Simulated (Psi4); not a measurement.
# C2H2N (SMILES [CH2]C#N) at 6 levels

Wanted: a comparison of 6 runs (UHF/STO-3G, UHF/def2-SVP, UB3LYP/6-31G*, UBP86/def2-SVP, UBLYP/def2-TZVP, UB3LYP*/pcseg-3) of C2H2N. 

The calculation is run with Psi4 1.11.

1 further run of the same task is left out (set aside as unsound or not needed).

## Step 1: The molecule

The species is C2H2N (5 atoms), meant as a doublet with charge 0. As SMILES, `[CH2]C#N`. Geometry: relaxed at PBE0-D4/def2-TZVP.

Bond lengths: C1–C2 1.376 Å, C2–N3 1.165 Å, C1–H4 1.081 Å, C1–H5 1.081 Å. Angles: C1–C2–N3 180.0°, C2–C1–H4 120.0°, C2–C1–H5 120.0°, H4–C1–H5 119.9°.

## Step 2: Energy and forces at UHF/STO-3G (run 1)

The input, job.py:

```python
import psi4

psi4.set_memory('1600 MB')
psi4.set_num_threads(1)
psi4.set_output_file('c2h2n.out', False)

mol = psi4.geometry("""
0 2
C     -0.303900     0.342000    -0.317400
C      0.458100    -0.524000     0.433100
N      1.103000    -1.256900     1.068300
H     -1.157100    -0.027100    -0.869600
H     -0.050200     1.392300    -0.355600
symmetry c1
no_reorient
no_com
""")

psi4.set_options({
    'reference': 'uhf',
    'puream': True,
    'e_convergence': 1e-09,
    'd_convergence': 1e-08,
    'scf_type': 'pk',
    'maxiter': 200,
})

e, wfn = psi4.gradient("hf/STO-3G", molecule=mol, return_wfn=True)
psi4.oeprop(wfn, "MULLIKEN_CHARGES", "WIBERG_LOWDIN_INDICES", "QUADRUPOLE", title="HF")
print('gradient / Eh bohr^-1')
print(e.np.round(6))
print(f'energy = {wfn.energy():.10f} Eh')
for k, v in sorted(psi4.core.scalar_variables().items()):
    print(f'{k:45s} {v:18.10f}')
```

On the command line:

```
$ python job.py
```

c2h2n.out:

```text
[...]
  Running in c1 symmetry.
[...]
  Nuclear repulsion =   53.104677053252523
[...]
  Multiplicity = 2
[...]
  Nalpha       = 11
  Nbeta        = 10
[...]
    Number of basis functions: 17
[...]
   @UHF iter   1:  -129.50210255811928   -1.88223e+00   2.53736e-02 ADIIS/DIIS
[...]
   @UHF iter  17:  -129.64594972926614   -3.12639e-13   7.59200e-09 DIIS
[...]
   @S^2 Observed:                1.057833841E+00
[...]
    Orbital Energies [Eh]
    ---------------------
    Alpha Occupied:
       1A    -15.377475     2A    -11.092136     3A    -11.059280
       4A     -1.204345     5A     -0.996109     6A     -0.654261
       7A     -0.608972     8A     -0.518746     9A     -0.507190
      10A     -0.443506    11A     -0.376192
    Alpha Virtual:
      12A      0.341316    13A      0.408094    14A      0.593873
      15A      0.704775    16A      0.778172    17A      1.346768
    Beta Occupied:
[...]
  @UHF Final Energy:  -129.64594972926614
   => Energetics <=
    Nuclear Repulsion Energy =             53.1046770532525230
    One-Electron Energy =                -280.5245225374168285
    Two-Electron Energy =                  97.7738957548981631
    Total Energy =                       -129.6459497292661354
  UHF NO Occupations:
  HONO-2 :    9  A 1.9373627
  HONO-1 :   10  A 1.9131569
[...]
  -Total Gradient:
     Atom            X                  Y                   Z
    ------   -----------------  -----------------  -----------------
       1        0.013981021570    -0.015802577624     0.013751603776
       2        0.030505716072    -0.034671133058     0.030046063241
       3       -0.047989130997     0.054538472399    -0.047266051500
       4        0.002167985877    -0.001475880984     0.001922989039
       5        0.001334407477    -0.002588880734     0.001545395445
[...]
 Multipole Moments:
 ------------------------------------------------------------------------------------
     Multipole            Electronic (a.u.)      Nuclear  (a.u.)        Total (a.u.)
 ------------------------------------------------------------------------------------
 L = 1.  Multiply by 2.5417464519 to convert [e a0] to [Debye]
 Dipole X            :        -14.6305605           14.0574837           -0.5730768
 Dipole Y            :         16.7613722          -16.1101042            0.6512680
 Dipole Z            :        -13.6925546           13.1281164           -0.5644382
 Magnitude           :                                                    1.0349674
 L = 2.  Multiply by 1.3450342976 to convert [e a0^2] to [Debye ang]
 Quadrupole XX       :        -54.6329119           41.6776418          -12.9552701
 Quadrupole XY       :         43.9388444          -42.1633130            1.7755314
[...]
  Mulliken Charges: (a.u.)
   Center  Symbol    Alpha    Beta     Spin     Total
       1     C     3.63332  2.46112  1.17220 -0.09443
       2     C     2.46348  3.47229 -1.00882  0.06423
       3     N     4.09994  3.06311  1.03683 -0.16304
       4     H     0.40163  0.50175 -0.10011  0.09662
       5     H     0.40164  0.50174 -0.10010  0.09663
   Total alpha = 11.00000, Total beta = 10.00000, Total charge =  0.00000
  Wiberg Bond Indices using Orthogonal Lowdin Orbitals:
  Total Bond Index:
[...]
```

Standard output:

```text
gradient / Eh bohr^-1
[[ 0.013981 -0.015803  0.013752]
 [ 0.030506 -0.034671  0.030046]
 [-0.047989  0.054538 -0.047266]
 [ 0.002168 -0.001476  0.001923]
 [ 0.001334 -0.002589  0.001545]]
energy = -129.6459497293 Eh
CURRENT ENERGY                                   -129.6459497293
CURRENT REFERENCE ENERGY                         -129.6459497293
DD SOLVATION ENERGY                                 0.0000000000
HF KINETIC ENERGY                                 128.8062255145
HF POTENTIAL ENERGY                              -258.4521752438
HF TOTAL ENERGY                                  -129.6459497293
HF VIRIAL RATIO                                     2.0065192828
NUCLEAR REPULSION ENERGY                           53.1046770533
ONE-ELECTRON ENERGY                              -280.5245225374
PCM POLARIZATION ENERGY                             0.0000000000
PE ENERGY                                           0.0000000000
SCF ITERATION ENERGY                             -129.6459497293
SCF ITERATIONS                                     17.0000000000
SCF TOTAL ENERGY                                 -129.6459497293
TWO-ELECTRON ENERGY                                97.7738957549
```

It took 2.7 s on 1 thread of Intel Xeon Platinum 8488C (Sapphire Rapids), shared host; peak memory 0.18 GiB.

## Step 3: Energy and gradient at UHF/def2-SVP (run 2)

The input, calc.inp:

```
memory 1600 mb

molecule {
  0 2
  C     -0.303900     0.342000    -0.317400
  C      0.458100    -0.524000     0.433100
  N      1.103000    -1.256900     1.068300
  H     -1.157100    -0.027100    -0.869600
  H     -0.050200     1.392300    -0.355600
  symmetry c1
  no_reorient
  no_com
}

set globals {
  basis def2-SVP
  reference uhf
  puream true
  e_convergence 1e-09
  d_convergence 1e-08
  scf_type pk
  maxiter 200
}

result, w = gradient('scf', return_wfn=True)
oeprop(w, 'LOWDIN_CHARGES', 'MAYER_INDICES', 'MULLIKEN_CHARGES', title='SCF')
```

On the command line:

```
$ psi4 calc.inp calc.out -n 1
```

calc.out, shortened:

```text
[...]
  Running in c1 symmetry.
[...]
  Nuclear repulsion =   53.104677053252523
[...]
  Multiplicity = 2
[...]
  Nalpha       = 11
  Nbeta        = 10
[...]
    Number of basis functions: 52
[...]
   @UHF iter   1:  -131.12075356159710   -9.34802e-01   6.32692e-03 DIIS/ADIIS
[...]
   @UHF iter  18:  -131.20405601073227   -1.27898e-12   5.20291e-09 DIIS
[...]
   @S^2 Observed:                9.356696315E-01
[...]
  @UHF Final Energy:  -131.20405601073227
   => Energetics <=
    Nuclear Repulsion Energy =             53.1046770532525230
    One-Electron Energy =                -281.5159622879487529
    Two-Electron Energy =                  97.2072292239639637
    Total Energy =                       -131.2040560107322733
  UHF NO Occupations:
  HONO-2 :    9  A 1.9737881
  HONO-1 :   10  A 1.9379462
[...]
 Multipole Moments:
 ------------------------------------------------------------------------------------
     Multipole            Electronic (a.u.)      Nuclear  (a.u.)        Total (a.u.)
 ------------------------------------------------------------------------------------
 L = 1.  Multiply by 2.5417464519 to convert [e a0] to [Debye]
 Dipole X            :        -14.8207302           14.0574837           -0.7632465
 Dipole Y            :         16.9774975          -16.1101042            0.8673933
 Dipole Z            :        -13.8798542           13.1281164           -0.7517379
 Magnitude           :                                                    1.3784144
[...]
  -Total Gradient:
     Atom            X                  Y                   Z
    ------   -----------------  -----------------  -----------------
       1        0.007660180776    -0.008635102803     0.007529366020
       2       -0.014004540802     0.015912781585    -0.013795135974
       3        0.006406651152    -0.007279943692     0.006311499275
       4       -0.000202141209    -0.000200443860    -0.000106075958
       5        0.000139850084     0.000202708770     0.000060346637
[...]
  Mulliken Charges: (a.u.)
   Center  Symbol    Alpha    Beta     Spin     Total
       1     C     3.63346  2.41622  1.21725 -0.04968
       2     C     2.58644  3.48862 -0.90219 -0.07506
       3     N     3.98803  3.11495  0.87308 -0.10298
       4     H     0.39603  0.49010 -0.09408  0.11387
[...]
```

Wall time 3.6 s (1 thread of Intel Xeon Platinum 8488C (Sapphire Rapids), shared host); peak memory 0.2 GiB.

Runs 3 to 5 aren't shown in full; the table further down has their settings and results.

## Step 4: The energy at UB3LYP-star/pcseg-3 (density fitting with cc-pvqz-jkfit) (run 6)

The input, job.inp:

```
memory 1600 MB

molecule mol {
  0 2
  C     -0.303900     0.342000    -0.317400
  C      0.458100    -0.524000     0.433100
  N      1.103000    -1.256900     1.068300
  H     -1.157100    -0.027100    -0.869600
  H     -0.050200     1.392300    -0.355600
  symmetry c1
}

set globals {
  basis pcseg-3
  reference uks
  scf_type df
  orbital_optimizer_package ooo
  df_basis_scf cc-pvqz-jkfit
}

e_tot, wfn = energy('b3lyps', return_wfn=True)
print_variables()
```

On the command line:

```
$ psi4 -n 1 job.inp job.out
```

job.out:

```text
[...]
  Running in c1 symmetry.
[...]
  Nuclear repulsion =   53.104677053252523
[...]
  Multiplicity = 2
[...]
  Nalpha       = 11
  Nbeta        = 10
[...]
    Number of basis functions: 246
[...]
   @DF-UKS iter   1:  -131.83920364808500   -1.31839e+02   2.84218e-03 ADIIS+DIIS
[...]
   @DF-UKS iter  11:  -132.07330977222250   -6.71237e-08   4.61939e-07 Converged
[...]
   @S^2 Observed:                7.640388549E-01
[...]
    Orbital Energies [Eh]
    ---------------------
    Alpha Occupied:
       1A    -14.254078     2A    -10.173368     3A    -10.153907
       4A     -0.911814     5A     -0.768849     6A     -0.529718
       7A     -0.485239     8A     -0.395782     9A     -0.377696
      10A     -0.343230    11A     -0.263767
    Alpha Virtual:
      12A     -0.009625    13A     -0.008329    14A      0.035501
      15A      0.039655    16A      0.044206    17A      0.067310
      18A      0.089759    19A      0.099541    20A      0.111027
      21A      0.124628    22A      0.169995    23A      0.176982
      24A      0.195840    25A      0.233109    26A      0.236317
[...]
  @DF-UKS Final Energy:  -132.07330977222279
   => Energetics <=
    Nuclear Repulsion Energy =             53.1046770532525230
    One-Electron Energy =                -282.1769303365999235
    Two-Electron Energy =                 112.6849356126321311
    DFT Exchange-Correlation Energy =     -15.6859921015074963
    Empirical Dispersion Energy =           0.0000000000000000
    VV10 Nonlocal Energy =                  0.0000000000000000
    Total Energy =                       -132.0733097722227853
[...]
 Multipole Moments:
 ------------------------------------------------------------------------------------
     Multipole            Electronic (a.u.)      Nuclear  (a.u.)        Total (a.u.)
 ------------------------------------------------------------------------------------
 L = 1.  Multiply by 2.5417464519 to convert [e a0] to [Debye]
 Dipole X            :          1.1286537           -1.8871716           -0.7585178
 Dipole Y            :         -1.2825976            2.1446184            0.8620207
 Dipole Z            :          1.1115856           -1.8586655           -0.7470799
 Magnitude           :                                                    1.3698749
[...]
```

It took 33 s on 1 thread of Intel Xeon Platinum 8488C (Sapphire Rapids), shared host; peak memory 1 GiB.

## Step 5: The series

```csv
run,level,task,Cartesian functions,energy (Eh),dipole moment (D),HOMO energy (eV),LUMO energy (eV),wall time
1,UHF/STO-3G,gradient,no,-129.645950,2.63,-10.24,5.98,2.7 s
2,UHF/def2-SVP,gradient,no,-131.204056,3.50,-11.53,1.67,3.6 s
3,UB3LYP/6-31G* (Cartesian functions),energy,yes,-132.094299,3.34,-7.14,-3.43,18 s
4,UBP86/def2-SVP,gradient,no,-131.991037,3.19,-6.33,-4.58,14 s
5,UBLYP/def2-TZVP,energy,no,-132.109334,3.36,-6.19,-4.61,28 s
6,UB3LYP*/pcseg-3 (density fitting with cc-pvqz-jkfit),energy,no,-132.073310,3.48,-7.18,-4.15,33 s
```

## Step 6: Summary of results

| quantity | value |
| --- | --- |
| run 6: total energy | -132.07331 Eh |
| run 6: dipole moment | 3.48 D |
| run 6: HOMO energy (highest over α and β) | -7.18 eV |
| run 6: LUMO energy (lowest over α and β) | -4.15 eV |
| run 6: ⟨S²⟩ | 0.764 |

In words: The dipole moment (its size) runs from 2.63 D (UHF/STO-3G) to 3.50 D (UHF/def2-SVP). Totals of different functionals can't be ranked against each other. In run 1 the basis is minimal, so the values are rough. Spin contamination of the reference: run 1 ⟨S²⟩ = 1.06, run 2 ⟨S²⟩ = 0.94. All runs together took 1.7 min, the longest 33 s.
